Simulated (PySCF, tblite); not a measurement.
# C2H3N3: changes of charge, part 2 of 2

tblite 0.8.0 and PySCF 2.14.0. Atoms count from 0. Earlier steps stand in the parts before.

## Step 13: Single point (C₂H₃N₃): wB97X-D3(BJ)/def2-SVP

Geometry: PBE0-D3(BJ)/ma-def2-SVP.

The job: settings as JSON, then the geometry in Å.

```
{"job": {"kind": "sp", "xc": "wB97X", "basis": "def2-SVP", "d3": "d3bj", "grid": 2, "scf": {"conv": 1.0}}, "charge": 0, "multiplicity": 1}
C     -0.768463    -0.593494     0.256198
C     -0.665829     0.733050    -0.200855
N      0.620528     1.005798    -0.394459
N      1.223293    -0.112015    -0.063857
N      0.457336    -1.101510     0.331462
H     -1.642534    -1.182511     0.524123
H     -1.436829     1.475707    -0.392410
H      2.231312    -0.206177    -0.110450
```

Output:

```text
final grid: 71512 points
cycle   1  E = -242.0880005584  dE =  1.209e+00  |g| = 4.465e-01  |ddm| = 3.241e+00
cycle   2  E = -242.1010812179  dE = -1.308e-02  |g| = 4.299e-01  |ddm| = 6.691e-01
converged SCF energy = -242.1010812179
```

Wall time 0.94 s (1 thread of Arm Neoverse V1, shared host); peak memory 0.69 GiB.

It converged, yet the result is unsound: the SCF threshold of 1.0 Eh is far too loose.

## Step 14: Single point (C2H3N3+ (doublet)): wB97X-D3(BJ)/def2-SVP

Geometry: PBE0-D3(BJ)/ma-def2-SVP, that of another charge or spin state.

The job, as its differences from that of step 13:

```diff
@@ -1,2 +1,2 @@
-{"job": {"kind": "sp", "xc": "wB97X", "basis": "def2-SVP", "d3": "d3bj", "grid": 2, "scf": {"conv": 1.0}}, "charge": 0, "multiplicity": 1}
+{"job": {"kind": "sp", "xc": "wB97X", "basis": "def2-SVP", "d3": "d3bj", "grid": 2, "scf": {"conv": 1.0}}, "charge": 1, "multiplicity": 2}
 C     -0.768463    -0.593494     0.256198
```

Output:

```text
final grid: 71512 points
cycle   1  E = -241.6218173477  dE =  1.676e+00  |g| = 5.142e-01  |ddm| = 2.279e+00
cycle   2  E = -241.6639357584  dE = -4.212e-02  |g| = 4.787e-01  |ddm| = 7.290e-01
converged SCF energy = -241.6639357584
```

Run time: 1.6 s. Hardware: 1 thread of Arm Neoverse V1, shared host; peak memory 0.69 GiB.

A normal end doesn't make this result sound: the SCF threshold of 1.0 Eh is far too loose.

## Step 15: Single point (C₂H₃N₃): wB97X-D3(BJ)/def2-SVP

Geometry: PBE0-D3(BJ)/ma-def2-SVP, that of another charge or spin state.

The job: settings as JSON, then the geometry in Å.

```
{"job": {"kind": "sp", "xc": "wB97X", "basis": "def2-SVP", "d3": "d3bj", "grid": 2, "scf": {"conv": 1.0}}, "charge": 0, "multiplicity": 1}
C     -0.761889    -0.633861     0.263580
C     -0.652951     0.776654    -0.224311
N      0.628503     1.026528    -0.407346
N      1.208561    -0.107016    -0.065780
N      0.461827    -1.118227     0.332800
H     -1.647059    -1.217271     0.529934
H     -1.435531     1.515380    -0.415808
H      2.234389    -0.202493    -0.111277
```

Output:

```text
final grid: 71512 points
cycle   1  E = -242.0858078970  dE =  1.078e+00  |g| = 4.276e-01  |ddm| = 3.221e+00
cycle   2  E = -242.1004439809  dE = -1.464e-02  |g| = 3.992e-01  |ddm| = 6.258e-01
converged SCF energy = -242.1004439809
```

It took 0.96 s on 1 thread of Arm Neoverse V1, shared host; peak memory 0.69 GiB.

A normal end doesn't make this result sound: the SCF threshold of 1.0 Eh is far too loose.

## Step 16: Single point (C₂H₃N₃− (doublet)): wB97X-D3(BJ)/def2-SVP

Geometry: PBE0-D3(BJ)/ma-def2-SVP, that of another charge or spin state.

The job: settings as JSON, then the geometry in Å.

```
{"job": {"kind": "sp", "xc": "wB97X", "basis": "def2-SVP", "d3": "d3bj", "grid": 2, "scf": {"conv": 1.0}}, "charge": -1, "multiplicity": 2}
C     -0.768463    -0.593494     0.256198
C     -0.665829     0.733050    -0.200855
N      0.620528     1.005798    -0.394459
N      1.223293    -0.112015    -0.063857
N      0.457336    -1.101510     0.331462
H     -1.642534    -1.182511     0.524123
H     -1.436829     1.475707    -0.392410
H      2.231312    -0.206177    -0.110450
```

Output:

```text
final grid: 71512 points
cycle   1  E = -241.9859309909  dE =  1.312e+00  |g| = 3.326e-01  |ddm| = 2.437e+00
cycle   2  E = -242.0218579641  dE = -3.593e-02  |g| = 2.519e-01  |ddm| = 6.129e-01
converged SCF energy = -242.0218579641
```

It took 1.7 s on 1 thread of Arm Neoverse V1, shared host; peak memory 0.46 GiB.

A normal end doesn't make this result sound: the SCF threshold of 1.0 Eh is far too loose.

## Step 17: Changes of charge: wB97X-D3(BJ)/def2-SVP

This step combines the energies above: geometries from PBE0-D3(BJ)/ma-def2-SVP, zero-point and thermal terms from PBE0-D3(BJ)/ma-def2-SVP.

The job, as its differences from that of step 16:

```diff
@@ -1,2 +1,2 @@
-{"job": {"kind": "sp", "xc": "wB97X", "basis": "def2-SVP", "d3": "d3bj", "grid": 2, "scf": {"conv": 1.0}}, "charge": -1, "multiplicity": 2}
+{"job": {"kind": "rx", "dirs": [1, -1], "geom": {"xc": "PBE0", "basis": "ma-def2-SVP", "d3": "d3bj", "grid": 1}, "hess": 1, "level": {"xc": "wB97X", "basis": "def2-SVP", "d3": "d3bj", "scf": {"conv": 1.0}}}, "charge": 0, "multiplicity": 1}
 C     -0.768463    -0.593494     0.256198
```

Output (the driver's rows laid out field by field):

```text
ionisation and electron attachment, wB97X-D3(BJ)/def2-SVP // PBE0-D3(BJ)/ma-def2-SVP

row 1
  change                  oxidation
  charge                  1
  multiplicity            2
  vertical_ev             11.8953
  vertical_s2             0.754
  formula                 C2H3N3
  smiles                  [CH]1C=N[NH+]=N1
  kept                    yes
  pieces                  1
  point_group             C2v
  adiabatic_electronic_ev 11.6623
  adiabatic_ev            11.5301
  free_energy_ev          11.4867
  s2                      0.754
  bonds_moved             0 1 1.407 1.496; 3 7 1.013 1.031; 0 4 1.329 1.318; 1 2 1.329 1.318
  spin_on                 1 C 0.367; 0 C 0.366; 3 N 0.359
  charge_moved            2 N 0.17; 4 N 0.17; 1 C 0.145; 0 C 0.145
  vertical_back_ev        11.6449
  relaxation_parent_ev    0.0173
  relaxation_ion_ev       0.2331
  reorganisation_ev       0.2504

row 2
  change                  reduction
  charge                  -1
  multiplicity            2
  vertical_ev             -2.1558
  vertical_s2             0.754
```

Run time: 7.1 s. Hardware: 1 thread of Arm Neoverse V1, shared host; peak memory 0.46 GiB.

Some single points behind these values are not shown above.

Diagnosis: the input is at fault (the SCF threshold is far too loose), so its values are no properties of the molecule.

## Step 18: Outcome

This closing draws on all 2 parts.

| quantity | value |
| --- | --- |
| strongest single infrared mode (GFN2-xTB) | 696 cm⁻¹, 64 km/mol |
| zero-point energy (GFN2-xTB) | 36.2 kcal/mol |
| point group | C2v |
| rotational constants (main isotopes) | 10.34, 9.94, 5.07 GHz |
| ionisation energy (wB97X-D3(BJ)/ma-def2-TZVP) | vertical 10.37 eV, adiabatic 10.08 eV |
| electron affinity (wB97X-D3(BJ)/ma-def2-TZVP) | vertical -1.05 eV (unbound: the value hangs on the basis) |
| runs | 0 failed, 5 ended on unsound input |

In words: All 18 modes are real, so the xTB geometry is a minimum. The strongest single mode, at 696 cm⁻¹, moves mainly H7. Unscaled tight-binding wavenumbers are off by several per cent, some by more. Its intensities can rank the bands wrongly. The optimisation took 3 steps and gained 0.022 eV; among the close pairs (by a distance rule), C0–H5 changed most, from 1.069 to 1.088 Å (PBE0/ma-def2-SVP). At wB97X-D3(BJ)/ma-def2-TZVP, relaxation with the zero-point term after oxidation moves the energy taken up from 10.37 eV (vertical) to 10.08 eV (adiabatic, with zero-point energy).
